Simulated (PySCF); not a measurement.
# C3H8OP2: runs on many settings, part 2 of 2

PySCF 2.14.0. Atoms count from 0. Earlier steps stand in the parts before.

## (5) Indirect couplings: wB97X-D/def2-SVPD

What the job is given:

```
{"job": {"kind": "j", "xc": "wB97X-D", "basis": "def2-SVPD"}, "charge": 0, "multiplicity": 1}
C      2.128773     0.399198     0.230508
C      1.013666    -0.568129     0.506948
O      1.096649    -1.503806     1.259044
P     -0.542664    -0.278665    -0.469409
C     -1.685271    -1.293869     0.565484
P     -0.970324     1.689104     0.361167
H      2.170800     0.620850    -0.834493
H      1.921014     1.327140     0.766746
H      3.078052    -0.003305     0.577409
H     -1.540525    -1.082232     1.623668
H     -1.467908    -2.343599     0.377031
H     -2.713863    -1.083252     0.275281
H     -0.303006     2.351862    -0.666204
H     -2.186070     1.768228    -0.315322
```

Level: wB97X-D/def2-SVPD indirect spin-spin coupling, non-relativistic, gas phase.

What it wrote:

```text
coarse grid: 12552 points
cycle   1  E = -876.3948913900  dE =  7.075e-01  |g| = 7.905e-01  |ddm| = 4.781e+00
cycle   2  E = -876.1994440019  dE =  1.954e-01  |g| = 1.329e+00  |ddm| = 1.886e+00
cycle   3  E = -876.5321043155  dE = -3.327e-01  |g| = 5.282e-02  |ddm| = 1.256e+00
cycle   4  E = -876.5329620805  dE = -8.578e-04  |g| = 2.906e-02  |ddm| = 1.461e-01
cycle   5  E = -876.5332097013  dE = -2.476e-04  |g| = 6.762e-03  |ddm| = 6.519e-02
cycle   6  E = -876.5332346178  dE = -2.492e-05  |g| = 2.135e-03  |ddm| = 2.336e-02
cycle   7  E = -876.5332378697  dE = -3.252e-06  |g| = 8.676e-04  |ddm| = 9.144e-03
final grid: 111664 points
cycle   8  E = -876.6451031518  dE = -8.952e-05  |g| = 3.572e-03  |ddm| = 1.191e-01
cycle   9  E = -876.6451068291  dE = -3.677e-06  |g| = 2.203e-03  |ddm| = 1.760e-02
cycle  10  E = -876.6451079502  dE = -1.121e-06  |g| = 7.535e-04  |ddm| = 4.303e-03
cycle  11  E = -876.6451080635  dE = -1.133e-07  |g| = 4.955e-04  |ddm| = 2.129e-03
cycle  12  E = -876.6451081240  dE = -6.046e-08  |g| = 6.709e-05  |ddm| = 9.205e-04
cycle  13  E = -876.6451081266  dE = -2.661e-09  |g| = 2.522e-05  |ddm| = 3.610e-04
cycle  14  E = -876.6451081270  dE = -4.272e-10  |g| = 8.078e-06  |ddm| = 1.502e-04
converged SCF energy = -876.6451081270

Indirect spin-spin couplings (Hz)
  i      j    bonds     total        FC       PSO       DSO        SD
  0 C    1 C    1     88.972    90.368    -1.677     0.281         -
  0 C    2 O    2     -4.636    -6.349     1.678     0.036         -
  0 C    3 P    2     49.572    50.620    -0.641     0.023    -0.431
  0 C    4 C    3      1.155     1.231    -0.007    -0.069         -
  0 C    5 P    3      4.616     4.573     0.058     0.031    -0.046
  0 C    6 H    1    148.094   146.326     0.988     0.780         -
  0 C    7 H    1    143.693   141.835     1.057     0.802         -
  0 C    8 H    1    158.620   157.039     0.848     0.732         -
  0 C    9 H    4     -0.278    -0.211     0.108    -0.175         -
  0 C   10 H    4     -0.451    -0.332     0.147    -0.266         -
  0 C   11 H    4      0.732     0.874     0.197    -0.339         -
  0 C   12 H    4      0.643     0.521    -0.075     0.197         -
  0 C   13 H    4     -0.282    -0.055     0.114    -0.341         -
  1 C    2 O    1     10.321    -8.013    18.434    -0.099         -
  1 C    3 P    1    -12.990    -6.313   -10.226     0.340     3.209
  1 C    4 C    2     -1.319    -1.171    -0.186     0.038         -
  1 C    5 P    2     10.330    11.827    -1.216     0.084    -0.366
  1 C    6 H    2     -7.681    -7.450    -0.366     0.136         -
  1 C    7 H    2     -9.637    -9.758    -0.052     0.173         -
  1 C    8 H    2     -9.210    -8.969    -0.258     0.017         -
  1 C    9 H    3      4.371     4.369    -0.220     0.223         -
  1 C   10 H    3      0.093     0.295    -0.231     0.029         -
  1 C   11 H    3      9.291     9.514     0.127    -0.350         -
  1 C   12 H    3     -1.860    -1.684    -0.233     0.056         -
  1 C   13 H    3     12.515    12.824     0.041    -0.350         -
  2 O    3 P    2     -5.484   -15.786    10.177     0.027     0.098
  2 O    4 C    3     -4.921    -5.054     0.155    -0.021         -
  2 O    5 P    3     -1.646    -2.933     1.510     0.044    -0.267
  2 O    6 H    3     -4.052    -4.911     0.584     0.275         -
  2 O    7 H    3     -4.629    -4.979     0.160     0.190         -
  2 O    8 H    3     -2.693    -3.288     0.576     0.019         -
  2 O    9 H    4     -0.450    -0.418     0.133    -0.165         -
  2 O   10 H    4     -0.334    -0.424     0.208    -0.118         -
  2 O   11 H    4     -0.595    -0.719    -0.051     0.175         -
  2 O   12 H    4      0.711     0.298     0.232     0.180         -
  2 O   13 H    4     -0.440    -0.570    -0.073     0.203         -
  3 P    4 C    1      9.332     6.052    -2.339     0.217     5.402
  3 P    5 P    1    -33.255   -81.632     9.429     0.194    38.754
  3 P    6 H    3      4.355     4.402    -0.242     0.285    -0.089
  3 P    7 H    3     -0.235     0.035     0.009    -0.045    -0.234
  3 P    8 H    3      8.994     8.842     0.314    -0.515     0.352
  3 P    9 H    2     -3.830    -3.052    -0.443    -0.104    -0.232
  3 P   10 H    2      3.752     3.252     0.211    -0.070     0.359
  3 P   11 H    2      6.917     6.810    -0.153    -0.096     0.355
  3 P   12 H    2      4.679     4.048     0.375     0.093     0.163
  3 P   13 H    2      1.849     0.911     0.610     0.102     0.225
  4 C    5 P    2     17.510    17.844    -0.327     0.005    -0.012
  4 C    6 H    4      0.828     1.019     0.110    -0.302         -
  4 C    7 H    4     -0.311    -0.184     0.092    -0.219         -
  4 C    8 H    4      1.222     1.341     0.172    -0.291         -
  4 C    9 H    1    156.172   154.478     0.867     0.827         -
  4 C   10 H    1    159.515   157.770     0.967     0.778         -
  4 C   11 H    1    151.739   149.850     1.123     0.766         -
  4 C   12 H    3     13.394    13.754     0.074    -0.433         -
  4 C   13 H    3     -0.347    -0.406    -0.006     0.064         -
  5 P    6 H    4     -0.520    -0.641     0.217     0.019    -0.115
  5 P    7 H    4      4.267     3.828     0.117     0.472    -0.150
  5 P    8 H    4      1.131     1.149     0.474    -0.385    -0.107
  5 P    9 H    3      4.615     4.407     0.146     0.190    -0.129
  5 P   10 H    3     16.335    16.614     0.318    -0.592    -0.005
  5 P   11 H    3      1.363     1.033     0.445     0.001    -0.116
  5 P   12 H    1    157.570   154.017     4.163     0.545    -1.155
  5 P   13 H    1    155.899   152.477     4.026     0.528    -1.132
  6 H    7 H    2    -14.225   -14.129     2.060    -2.156         -
  6 H    8 H    2    -10.549   -10.194     2.210    -2.564         -
  6 H    9 H    5     -0.467    -0.001     0.670    -1.136         -
  6 H   10 H    5     -0.429     0.001     0.518    -0.949         -
  6 H   11 H    5     -0.499     0.089     0.621    -1.209         -
  6 H   12 H    5      0.895     0.132    -0.683     1.446         -
  6 H   13 H    5     -0.811    -0.150     0.327    -0.988         -
  7 H    8 H    2    -13.491   -13.228     2.084    -2.347         -
  7 H    9 H    5      0.202     0.311     0.124    -0.233         -
  7 H   10 H    5     -0.319     0.135     0.708    -1.161         -
  7 H   11 H    5     -0.527    -0.025     0.598    -1.100         -
  7 H   12 H    5      1.154     0.422    -0.772     1.504         -
  8 H   10 H    5     -0.379    -0.076     0.634    -0.937         -
  8 H   12 H    5      0.350     0.446     0.667    -0.763         -
  8 H   13 H    5     -0.632     0.117     0.757    -1.507         -
  9 H   10 H    2    -11.636   -11.597     2.078    -2.116         -
  9 H   11 H    2    -10.399   -10.344     2.225    -2.280         -
  9 H   12 H    4     -1.437    -0.299     0.549    -1.687         -
  9 H   13 H    4     -0.203    -0.064     0.181    -0.320         -
 10 H   11 H    2    -12.267   -12.191     2.259    -2.335         -
 10 H   12 H    4      1.346     2.285     0.767    -1.707         -
 11 H   12 H    4     -1.036    -0.149     0.473    -1.359         -
 11 H   13 H    4      0.785     0.062    -0.588     1.311         -
 12 H   13 H    2     -9.926   -10.008     0.662    -0.581         -
```

Wall time 54 s (1 thread of Arm Neoverse V1, shared host); peak memory 0.92 GiB.

The basis is not made for couplings: without tight functions at the nuclei these values are rough.

This run: J(P5,H12) 156.7 Hz, J(C4,H9) 155.8 Hz, J(C0,H6) 150.1 Hz (means over like pairs).

## (6) Shielding tensors: WP04/aug-pcSseg-1

Same as in step 5 but for these lines:

```diff
@@ -1,2 +1,2 @@
-{"job": {"kind": "j", "xc": "wB97X-D", "basis": "def2-SVPD"}, "charge": 0, "multiplicity": 1}
+{"job": {"kind": "nmr", "xc": "WP04", "basis": "aug-pcSseg-1", "pop": true, "scf": {"damp": 0.1}, "grid": 4}, "charge": 0, "multiplicity": 1}
 C      2.128773     0.399198     0.230508
```

Level: GIAO WP04/aug-pcSseg-1 NMR shielding, non-relativistic, gas phase.

What it wrote:

```text
damping 0.10 in the first 6 cycles
final grid: 297896 points
cycle   1  E = -888.4099472850  dE =  6.031e-01  |g| = 1.135e+00  |ddm| = 5.752e+00
cycle   2  E = -887.3518768378  dE =  1.058e+00  |g| = 2.425e+00  |ddm| = 5.147e+00
cycle   3  E = -886.0171711097  dE =  1.335e+00  |g| = 3.707e+00  |ddm| = 6.326e+00
cycle   4  E = -874.8219078626  dE =  1.120e+01  |g| = 4.977e+00  |ddm| = 1.674e+01
cycle   5  E = -804.5835900860  dE =  7.024e+01  |g| = 1.716e+01  |ddm| = 3.259e+01
cycle   6  E = -780.7591816742  dE =  2.382e+01  |g| = 1.164e+01  |ddm| = 6.815e+01
cycle   7  E = -549.2297165193  dE =  2.315e+02  |g| = 2.596e+01  |ddm| = 1.481e+02
cycle   8  E = -734.3140469349  dE = -1.851e+02  |g| = 1.375e+01  |ddm| = 1.211e+02
cycle   9  E = -865.5050192471  dE = -1.312e+02  |g| = 7.149e+00  |ddm| = 5.910e+01
cycle  10  E = -853.0347434838  dE =  1.247e+01  |g| = 7.362e+00  |ddm| = 5.535e+01
cycle  11  E = -877.4981358428  dE = -2.446e+01  |g| = 5.240e+00  |ddm| = 4.165e+01
cycle  12  E = -886.8451492124  dE = -9.347e+00  |g| = 2.083e+00  |ddm| = 2.263e+01
cycle  13  E = -888.0213288315  dE = -1.176e+00  |g| = 1.554e+00  |ddm| = 6.859e+00
cycle  14  E = -888.4551951345  dE = -4.339e-01  |g| = 8.511e-01  |ddm| = 4.725e+00
cycle  15  E = -888.6354289259  dE = -1.802e-01  |g| = 3.487e-01  |ddm| = 2.003e+00
cycle  16  E = -888.6552625578  dE = -1.983e-02  |g| = 1.526e-01  |ddm| = 5.308e-01
cycle  17  E = -888.6603775516  dE = -5.115e-03  |g| = 3.008e-02  |ddm| = 3.078e-01
cycle  18  E = -888.6606165814  dE = -2.390e-04  |g| = 5.738e-03  |ddm| = 8.711e-02
cycle  19  E = -888.6606262359  dE = -9.655e-06  |g| = 1.255e-03  |ddm| = 1.902e-02
cycle  20  E = -888.6606266134  dE = -3.774e-07  |g| = 7.134e-04  |ddm| = 4.706e-03
cycle  21  E = -888.6606267473  dE = -1.339e-07  |g| = 1.826e-04  |ddm| = 1.583e-03
cycle  22  E = -888.6606267558  dE = -8.524e-09  |g| = 5.268e-05  |ddm| = 3.789e-04
cycle  23  E = -888.6606267564  dE = -6.219e-10  |g| = 1.667e-05  |ddm| = 1.105e-04
converged SCF energy = -888.6606267564

GIAO shielding tensors (ppm)
atom      isotropic    diamagn.    paramagn.     s11        s22        s33       span
  0 C      141.685     266.402    -124.717    120.827    129.179    175.049     54.221
  1 C      -63.931     242.654    -306.584   -167.291   -104.902     80.402    247.692
  2 O     -364.001     388.004    -752.005  -1016.795   -408.623    333.414   1350.209
  3 P      320.755     968.622    -647.867    188.004    294.244    480.017    292.013
  4 C      162.297     263.952    -101.655    153.454    161.419    172.018     18.564
  5 P      481.193     968.705    -487.512    399.285    498.429    545.864    146.579
  6 H       29.468      30.946      -1.477     25.890     30.288     32.227      6.337
  7 H       29.554      31.136      -1.582     25.798     31.001     31.862      6.064
  8 H       29.894      27.148       2.746     26.719     28.010     34.953      8.234
  9 H       30.428      32.656      -2.227     26.804     28.830     35.650      8.845
 10 H       30.408      32.871      -2.463     26.537     27.324     37.364     10.826
 11 H       31.341      34.856      -3.515     26.944     29.382     37.697     10.753
 12 H       29.485      28.303       1.182     25.070     27.553     35.832     10.761
 13 H       29.965      28.584       1.381     25.028     28.039     36.829     11.801
```

Wall time 1.8 min (1 thread of Arm Neoverse V1, shared host); peak memory 0.92 GiB.

This run: δ C1 239.6, C0 34.0, C4 13.4, O2 676.6, H6 2.35, H12 2.27 ppm (means over like atoms).

## (7) Comparing the runs: NMR shifts

Shifts (ppm) of some atoms, chosen among heavy atoms and hydrogens apart, means over like atoms, with basis size and wall time:

```csv
run,C1,C4,H12,H9,O2,P3,P5,functions,time
PBE0/def2-TZVP,232.9,11.4,2.76,1.18,713.3,236.5,83.4,246,36 s
WP04/aug-pcSseg-1,239.6,13.4,2.27,1.27,676.6,238.0,77.5,242,1.8 min
```

## (8) Side by side: spin-spin couplings

Couplings (Hz), each a mean over the pairs like the one named, with basis size and wall time:

```csv
run,C4–H9,P5–H12,C0–H6,C0–C1,C0–P3,C1–P3,P3–P5,functions,time
KT2/3-21G,102.8,95.6,100.1,24.1,28.9,-40.2,-7.9,78,10 s
wB97X-D/def2-SVPD,155.8,156.7,150.1,89.0,49.6,-13.0,-33.3,195,54 s
```

## (9) What came out

What follows sums up all 2 parts.

```
                                                               quantity                                            value
                                ¹³C shifts against TMS (PBE0/def2-TZVP)                            232.9, 32.7, 11.4 ppm
¹H shifts against TMS (PBE0/def2-TZVP, means over atoms taken as alike)                             2.76, 2.38, 1.18 ppm
                                ¹⁷O shifts against H2O (PBE0/def2-TZVP)                                        713.3 ppm
                                ³¹P shifts against PH3 (PBE0/def2-TZVP)                                  236.5, 83.4 ppm
                              largest coupling of the table (KT2/3-21G)   ¹J(C,H) C4–H9, 102.8 Hz (mean over like pairs)
                                               range of the shift of O2                               676.6 to 713.3 ppm
                                range of J(C4,H9), mean over like pairs                                102.8 to 155.8 Hz
                                          property runs in this session  5, of which 0 failed and 1 gave unsound results
```

What this shows: Single values in the summary come from the first sound run of each kind (PBE0/def2-TZVP; KT2/3-21G), which need not be the best level. At PBE0/def2-TZVP: Shielding is most anisotropic at O2 (span 1423 ppm, paramagnetic term -775 ppm). The basis of KT2/3-21G has no polarisation functions, so its couplings are far from converged. In the run at KT2/3-21G, the largest coupling of the table is C4–H9 (mean over like pairs), 102.8 Hz, of which the Fermi-contact term gives 100.9 Hz. Couplings across rotatable bonds belong to this one conformer; where others are populated, the observed values are averages. Across the 2 runs the shift of O2 moves most, between 676.6 (WP04/aug-pcSseg-1) and 713.3 ppm (PBE0/def2-TZVP). Part of that comes from the computed reference. The coupling C4–H9, as a mean over pairs of its kind, runs from 102.8 Hz (KT2/3-21G) to 155.8 Hz (wB97X-D/def2-SVPD). Couplings from bases without tight functions are rough.
